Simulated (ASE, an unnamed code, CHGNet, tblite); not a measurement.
**Cuprite Ag₂O, cohesive energy**

Reference value: 2.95 ± 0.03 eV/atom (worked out here from tabulated enthalpies at 298 K, copied from a table, unchecked, brought to a static lattice with a Debye model, atoms in their spin–orbit ground levels; inputs from the CRC Handbook).

```tsv
level (code)	value (eV/atom)	cell (Å³/atom)
EMT (set for H, C, N, O) (ASE)	2.75	21.17
IPEA1-xTB (tblite)	5.56	18.75
CHGNet 0.3.0	2.58	19.09
LDA (unnamed code)	(withheld)	16.61
PBE (unnamed code)	2.82	18.57
PBEsol (unnamed code)	3.23	17.38
revPBE (unnamed code)	2.43	19.29
RPBE (unnamed code)	(withheld)	19.59
PBE-D3(BJ) (unnamed code)	3.12	17.91
PBE-D4 (unnamed code)	(withheld)	17.84
rVV10 (unnamed code)	3.11	18.59
HSE06 (unnamed code)	(withheld)	18.32
```

Task: Complete the blanks.

Result: 
- LDA (unnamed code), value (eV/atom): 3.82
- RPBE (unnamed code), value (eV/atom): 2.38
- PBE-D4 (unnamed code), value (eV/atom): 3.15
- HSE06 (unnamed code), value (eV/atom): 2.56

Errors against the reference: EMT (set for H, C, N, O) -0.20 eV/atom, IPEA1-xTB +2.61 eV/atom, CHGNet 0.3.0 -0.37 eV/atom, LDA +0.87 eV/atom, PBE -0.13 eV/atom, PBEsol +0.28 eV/atom, revPBE -0.52 eV/atom, RPBE -0.57 eV/atom, PBE-D3(BJ) +0.17 eV/atom, PBE-D4 +0.20 eV/atom, rVV10 +0.16 eV/atom, HSE06 -0.39 eV/atom.

Leaving aside EMT (set for H, C, N, O) (doubt noted below), IPEA1-xTB (doubt noted below), CHGNet 0.3.0 (doubt noted below): Once the reference is moved by up to 0.20 eV/atom (a margin picked here for doubts on the reference and the settings) and values within 0.03 eV/atom count as equal, the nearest can be PBE (-0.13 eV/atom), rVV10 (+0.16 eV/atom), PBE-D3(BJ) (+0.17 eV/atom) or PBE-D4 (+0.20 eV/atom). By the same margin the farthest can be LDA (+0.87 eV/atom) or RPBE (-0.57 eV/atom).

Free atoms are spin-polarised, in the lowest state found; at levels without +SOC their spin–orbit coupling is left out.  EMT (set for H, C, N, O): the source marks these parameters as not for serious use. EMT (set for H, C, N, O): the potential's free atom doesn't lie at zero energy, so it may not have been made for atoms. IPEA1-xTB: the free atoms are run in the same model without spin. IPEA1-xTB: this parameter set was refitted to ionisation energies, not structures. IPEA1-xTB: the run uses a supercell at the zone centre in place of a k mesh. CHGNet 0.3.0: free atoms can lie outside what these potentials were trained on. CHGNet 0.3.0: the energies of CHGNet 0.3.0 can hold anion corrections fitted to measured formation enthalpies. RPBE: the cell is over a tenth larger than the published one: the level's own overestimate first of all, though another phase or state, or a fault of the published cell, is possible. Each level is taken at its own relaxed cell. Cutoffs and k meshes differ between the levels. The unnamed code's density-functional and Hartree–Fock values are scalar-relativistic unless marked +SOC, with PAW data made under PBE.

Empirical potentials (EMT (set for H, C, N, O)) are fitted to chosen data: where that held the value shown, agreement is built in, and what lay outside the fit can be far off. Machine-learned potentials (CHGNet 0.3.0) are trained on DFT data: a solid inside that data is no test of them.

Differences are worked out from the printed values.
